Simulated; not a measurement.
Reaction (substitution at a C–F bond): `C/C(F)=C/N` + H₂S → `C/C(S)=C/N` + H–F

Calculated with an electronic-structure code (gas phase, PBE0-D4/def2-TZVP geometries, no zero-point term in ΔE). CBS: MP2 limit from def2 TZ/QZ plus the TZ coupled-cluster correction, frozen cores. This one scheme is used for every species. Double bonds are as drawn, so ΔE can hold a change between cis and trans. DFT in def2-TZVPP. One conformer a species, not always the lowest.

```csv
species,PBE0 energy (Eh)
`C/C(F)=C/N`,-272.31573
H₂S,-399.26243
`C/C(S)=C/N`,-571.19560
H–F,-100.39405
```

Work out ΔE.

ΔE = (-571.19560) + (-100.39405) − (-272.31573) − (-399.26243) = -0.01149 Eh = -30.2 kJ/mol. CCSD(T)/CBS gives -40.9 kJ/mol.

Largest T1 diagnostic among the species: 0.012.

In def2-TZVPP, CCSD(T) changes the Hartree–Fock value by −26.1 kJ/mol (the triples alone add −5.0 kJ/mol) and MP2 changes it by −43.9 kJ/mol. The D4 term adds −11.7 kJ/mol with B3LYP and −6.2 kJ/mol with PBE0; it sums over pairs of atoms, weighted by their polarisabilities, and B3LYP, whose exchange is more repulsive, gets the larger term.

B3LYP here is the variant with VWN-RPA as its local correlation; programs differ in this.

Wall-clock times of runs on species here (2 to 12 atoms): PBE0-D4/def2-TZVPP single point (4 runs), 0.15 to 3 s each; CCSD(T)/def2-TZVPP single point (4 runs), 0.25 s to 2.8 min each. They ran on 2 to 4 threads of Arm Neoverse V1 or Intel Xeon Platinum 8259CL (where recorded). Some hosts were shared with other jobs. The program was a development build.
